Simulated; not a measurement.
Species: C$_{4}$H$_{9}$O, net charge 0, doublet state. SMILES: C[C](C)CO
Geometry: optimised at B3LYP-D3(BJ)/def2-TZVP.

Wanted: enthalpy of formation at 298 K, in kcal/mol. Conventions: open shells spin-unrestricted; no spin-orbit coupling; non-relativistic; dispersion terms only where a functional's name holds one; valence correlation only; 6-311+G** with 5d. Basis-set limits of correlation are two-point, X^-3; Hartree-Fock from the larger set. First-principles rows: single points at B3LYP-D3(BJ) geometries, with unscaled harmonic terms from B3LYP/6-31G* at its own minima, enthalpies of formation by atomisation with measured atoms.

| species | coefficient | E at B3LYP/6-311+G**, Eh | E at B3LYP/def2-TZVPD, Eh | H(298 K) - E, kcal/mol |
|---|---|---|---|---|
| C[C](C)CO | +1 | -233.08182 | -233.10646 | 81.92 |
| C atom | -4 | -37.85727 | -37.85953 | - |
| H atom | -9 | -0.50216 | -0.50215 | - |
| O atom | -1 | -75.08988 | -75.09698 | - |

The atoms take no thermal term, since their enthalpies of formation at 0 K are used: the result is the sum of coefficient times E, plus the molecule's thermal term, plus number times (enthalpy of formation minus H(298) - H(0)) over the atoms. Measured values of the atoms (G2/97 table in ASE), kcal/mol:

```csv
atom,number,enthalpy of formation of the gas at 0 K,H(298) - H(0) of the element's standard state
C,4,169.98,0.25
H,9,51.63,1.01
O,1,58.99,1.04
```

Coupled cluster is a level with limits of its own, used here on species with T1 under 0.025 (0.045 for open shells) and stable references: CCSD(T)/CBS(cc-pVTZ,cc-pVQZ). Value to compare with, CCSD(T)/CBS(cc-pVTZ,cc-pVQZ): -19.0 kcal/mol. 1 Eh = 627.5095 kcal/mol.

Q: Compute it at each level from the table, and compare with CCSD(T)/CBS(cc-pVTZ,cc-pVQZ).

A: 
- B3LYP/6-311+G**: the sum of coefficient times E is -2.04342 Eh, or -1282.27 kcal/mol; the thermal terms add 81.92; the atoms' measured terms add 1192.45. Result: -7.9 kcal/mol. Its difference against CCSD(T)/CBS(cc-pVTZ,cc-pVQZ) is 11.1 kcal/mol.
- B3LYP/def2-TZVPD: the sum of coefficient times E is -2.05201 Eh, or -1287.66 kcal/mol; the thermal terms add 81.92; the atoms' measured terms add 1192.45. Result: -13.3 kcal/mol. Its difference against CCSD(T)/CBS(cc-pVTZ,cc-pVQZ) is 5.7 kcal/mol.
